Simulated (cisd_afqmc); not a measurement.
Input (AFQMC/CISD/cc-pVDZ; cisd_afqmc is a phaseless AFQMC code with CISD trial states that reads the integrals written by the unnamed code):

Unnamed-code input:
```python
import cisd_afqmc

open("ham.yaml", "w").write("""\
crystal:
  periodic: [false, false, false]
  atoms:
    - {symbol: C, position_ang: [0.00000000, 0.00000000, 0.00000000]}
    - {symbol: H, position_ang: [0.40917933, 0.11192621, -1.01426505]}
    - {symbol: H, position_ang: [-0.56189078, 0.90543672, 0.27046606]}
    - {symbol: H, position_ang: [-0.67089781, -0.87043294, 0.03051913]}
    - {symbol: H, position_ang: [0.82360926, -0.14692999, 0.71327986]}
basis:
  gaussian:
    orbitals: cc-pVDZ
magnetization: {spin_polarized: false}
correlation: {method: ccsd, electrons: outside_noble_gas, hamiltonian_folder: ham}
""")
rep = cisd_afqmc.dft("ham.yaml")
e_ccsd = rep["correlation"]["coupled_cluster"]["energy"]["hartree"]
out = cisd_afqmc.run("ham", e_ccsd, trial="CISD", walkers=2000, populations=1, threads=12, dt=0.005, steps=40, early=24, settle=10, least=100,
    cut=5e-5, rank_cut=2e-4, target=0.0004, seconds=1000, seed=4, memory=62639, gpu=True)
```

Output:

```
orbitals 33, occupied [4], factors 176 of 301, rank of the doubles 65 of 116
E(HF) = -40.198512
E(CCSD) on the cut factors = -40.383803, shift to the whole factors -0.000020
Energy of the trial state on the determinant = -40.383820
  tau behind 7.2 of longer steps, mean of the populations' last blocks
   2.0  -40.38828
   4.0  -40.38816
   6.0  -40.38806
   8.0  -40.38777
  10.0  -40.38777
  12.0  -40.38801
  14.0  -40.38836
  16.0  -40.38800
  18.0  -40.38811
  20.0  -40.38811
  22.0  -40.38796
blocks 100 (0 outliers left out), error by blocks joined: 1: 0.00004, 2: 0.00005, 4: 0.00006, 8: 0.00007
E(AFQMC/CISD) = -40.38803 +/- 0.00007
```

The error still grows at the longest joins of blocks, or few joins were possible, so the printed bar may be too narrow.
